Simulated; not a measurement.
Rhombohedral A7 As, treated with rVV10 (PAW).

Settings: plane-wave cutoff 520 eV, 18×18×18 k mesh, Fermi–Dirac smearing 0.05 eV, scalar-relativistic PAW data made under PBE.

Properties against volume:

Shape and atoms are relaxed at each volume.

```csv
V (Å³/atom),P (GPa),c (Å),a (Å)
22.908,1.48,10.824,3.829
23.385,0.69,11.026,3.833
23.862,0.01,11.232,3.836
24.340,-0.54,11.461,3.836
24.817,-1.00,11.700,3.833
```

Note: the cell at near-zero pressure is over a tenth larger in volume than the published one, an overestimate by this level.
